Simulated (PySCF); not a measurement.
# BNH4 (BH2(NH2)): levels of theory compared

Wanted: a comparison of 6 runs (B2PLYP/STO-3G, M06-2X/STO-3G, wB97X-V/STO-3G, CCSDT(Q)/STO-3G, CCSDTQ/STO-3G, QCISD(T)/STO-3G) of BNH4 (BH2(NH2)). Input form: a Python script.

The results are computed with PySCF 2.14.0.

6 further runs of the same task are left out: 6 set aside as unsound or not needed.

### 1 The system as given

BNH4 has 6 atoms, charge 0, and is taken as a singlet. As SMILES, `[H]B([H])N`. Geometry: relaxed at GFN2-xTB.

Bond lengths: B1–N4 1.378 Å, B1–H2 1.171 Å, B1–H3 1.171 Å, N4–H5 1.007 Å, N4–H6 1.007 Å. Angles: B1–N4–H5 123.8°, B1–N4–H6 123.7°, H2–B1–N4 118.8°, H3–B1–N4 119.0°, H5–N4–H6 112.5°, H2–B1–H3 122.1°.

### 2 A single-point energy at B2PLYP/STO-3G (run 1)

Input file input.py:

```python
from pyscf import gto, dft, mp

system = gto.M(
    atom='''
B      0.646192     1.124671     0.006898
H      2.513544     1.274242     1.185690
H     -0.148532     2.828580    -1.160500
N     -0.652693    -1.131417    -0.007313
H     -2.266349    -1.418391    -0.973322
H     -0.092181    -2.677666     0.948567
''',
    unit='bohr',
    basis='sto-3g',
    charge=0,
    max_memory=1860,
    verbose=3,
)

ks = dft.RKS(system, xc='0.53*HF + 0.47*B88, 0.73*LYP')
ks.conv_tol = 1e-10
ks.grids.level = 5
ks.kernel()
if not ks.converged:
    ks = ks.newton().run(ks.mo_coeff, ks.mo_occ)

pt = mp.MP2(ks, frozen=2).run()
e_tot = ks.e_tot + 0.27 * pt.e_corr
print('PT2 part  %.8f' % (0.27 * pt.e_corr))
print(f'total energy: {e_tot:.8f} hartree')
```

Started as:

```sh
$ OMP_NUM_THREADS=1 python input.py
```

The log of the run:

```text
converged SCF energy = -80.814589994972
E(RMP2) = -80.9320033833914  E_corr = -0.117413388419346
E(SCS-RMP2) = -80.9424303668653  E_corr = -0.127840371893309
PT2 part  -0.03170161
total energy: -80.84629161 hartree
```

It took 1.8 s on 1 thread of Arm Neoverse V2, shared host; peak memory 0.18 GiB.

### 3 A single-point energy at M06-2X/STO-3G (run 2)

Input file run.py:

```python
# BH2(NH2)
from pyscf import gto, dft

mol = gto.Mole()
mol.atom = '''
B        0.341950       0.595150       0.003650
H        1.330110       0.674300       0.627440
H       -0.078600       1.496820      -0.614110
N       -0.345390      -0.598720      -0.003870
H       -1.199300      -0.750580      -0.515060
H       -0.048780      -1.416960       0.501960
'''
mol.max_memory = 1860
mol.charge = 0
mol.verbose = 4
mol.spin = 0
mol.basis = 'sto-3g'
mol.build()

mf = dft.RKS(mol, xc='m06-2x')
mf.conv_tol = 1e-10
mf.grids.level = 5
mf.kernel()
if not mf.converged:
    mf = mf.newton().run(mf.mo_coeff, mf.mo_occ)

e_final = mf.e_tot
print('E(%s) = %.9f' % ('M06-2X', e_final))
```

Started as:

```sh
$ OMP_NUM_THREADS=1 python run.py
```

The log of the run:

```text
PySCF version 2.14.0

[... 71 lines left out ...]
converged SCF energy = -80.9834743886121
E(M06-2X) = -80.983474389
```

Wall time 2.4 s (1 thread of Arm Neoverse V2, shared host); peak memory 0.18 GiB.

Runs 3 to 4 aren't shown in full; the table further down has their settings and results.

### 4 The energy at CCSDTQ/STO-3G (run 5)

Input file calc.py:

```python
from pyscf import gto, cc

molecule = gto.Mole()
molecule.atom = '''
B      0.341950     0.595150     0.003650
H      1.330110     0.674300     0.627440
H     -0.078600     1.496820    -0.614110
N     -0.345390    -0.598720    -0.003870
H     -1.199300    -0.750580    -0.515060
H     -0.048780    -1.416960     0.501960
'''
molecule.verbose = 3
molecule.max_memory = 1860
molecule.basis = 'sto-3g'
molecule.build()

mf = molecule.RHF()
mf.conv_tol = 1e-10
mf.kernel()
if not mf.converged:
    mf = mf.newton().run(mf.mo_coeff, mf.mo_occ)

mycc = cc.CCSDTQ(mf, frozen=2)
mycc.kernel()
etot = mycc.e_tot
print(f'total energy: {etot:.8f} hartree')
```

Started as:

```sh
$ OMP_NUM_THREADS=1 python calc.py
```

The log of the run:

```text
converged SCF energy = -80.4653693325465
_make_eris_incore_RCCSDTQ

WARN: A large `blksize` is being used, which may cause large memory consumption
      for storing contraction intermediates. If memory is sufficient, consider using
      `pyscf.cc.rccsdtq_highm.RCCSDTQ` instead.

RCCSDTQ converged
E(RCCSDTQ) = -80.58554584419265   E_corr = -0.1201765116461973
E_corr(same-spin) = -0.0107597146555184
E_corr(oppo-spin) = -0.109416796990679
total energy: -80.58554584 hartree
```

It took 15 s on 1 thread of Arm Neoverse V2, shared host; peak memory 0.16 GiB.

### 5 The energy at QCISD(T)/STO-3G (run 6)

Input file job.py:

```python
from pyscf import gto, cc

mol = gto.Mole()
mol.atom = '''
B    0.341950   0.595150   0.003650
H    1.330110   0.674300   0.627440
H   -0.078600   1.496820  -0.614110
N   -0.345390  -0.598720  -0.003870
H   -1.199300  -0.750580  -0.515060
H   -0.048780  -1.416960   0.501960
'''
mol.charge = 0
mol.basis = 'sto-3g'
mol.verbose = 4
mol.max_memory = 1860
mol.build()

hf = mol.RHF()
hf.conv_tol = 1e-10
hf.kernel()
if not hf.converged:
    hf = hf.newton().run(hf.mo_coeff, hf.mo_occ)

mycc = cc.QCISD(hf, frozen=2)
mycc.kernel()
e_t = mycc.qcisd_t()
energy = mycc.e_tot + e_t
print(f'total energy: {energy:.8f} hartree')
```

Started as:

```sh
$ OMP_NUM_THREADS=1 python job.py
```

The log of the run:

```text
PySCF version 2.14.0

[... 56 lines left out ...]
converged SCF energy = -80.4653693325465
[... 11 lines left out ...]
Init t2, MP2 energy = -80.5553164465627  E_corr(MP2) -0.0899471140162358
[... 9 lines left out ...]
QCISD converged
[... 2 lines left out ...]
total energy: -80.58551762 hartree
```

Run time: 0.6 s. Hardware: 1 thread of Arm Neoverse V2, shared host; peak memory 0.12 GiB.

### 6 All runs side by side

```tsv
run	level	frozen core orbitals	nlc grid	energy (Eh)	dipole moment (D) of the reference	HOMO energy (eV)	LUMO energy (eV)	wall time
1	B2PLYP/STO-3G	2	–	-80.846292	2.03	-7.95	6.01	1.8 s
2	M06-2X/STO-3G	–	–	-80.983474	2.13	-8.11	5.35	2.4 s
3	wB97X-V/STO-3G	–	1	-80.973127	2.17	-9.13	6.80	13 s
4	CCSDT(Q)/STO-3G	2	–	-80.585577	1.75	-10.33	9.20	1 s
5	CCSDTQ/STO-3G	2	–	-80.585546	1.75	-10.33	9.20	15 s
6	QCISD(T)/STO-3G	2	–	-80.585518	1.75	-10.33	9.20	0.6 s
```

### 7 Results

| quantity | value |
| --- | --- |
| run 6: total energy | -80.58552 Eh |
| run 6: dipole moment (Hartree–Fock density) | 1.75 D |
| run 6: HOMO energy (Hartree–Fock orbitals) | -10.33 eV |
| run 6: LUMO energy (Hartree–Fock orbitals) | 9.20 eV |
| run 6: HOMO–LUMO gap (Hartree–Fock orbitals) | 19.54 eV |
| run 6: correlation energy (2 core orbitals frozen) | -120.1 mEh |
| run 6: (T) correction | -1.46 mEh |
| run 6: T1 diagnostic | 0.022 |

**Reading.** Over runs 1, 2, 3 the dipole moment (its size) runs from 2.03 D (B2PLYP/STO-3G) to 2.17 D (wB97X-V/STO-3G). A double hybrid's value is that of its SCF part. Over runs 1, 2, 3 the HOMO–LUMO gap runs from 13.46 eV (M06-2X/STO-3G) to 15.92 eV (wB97X-V/STO-3G). Totals of different functionals can't be ranked against each other. In runs 1, 2, 3, 4, 5, 6 the basis is minimal, so the values are rough. All runs together took 34 s, the longest 15 s.
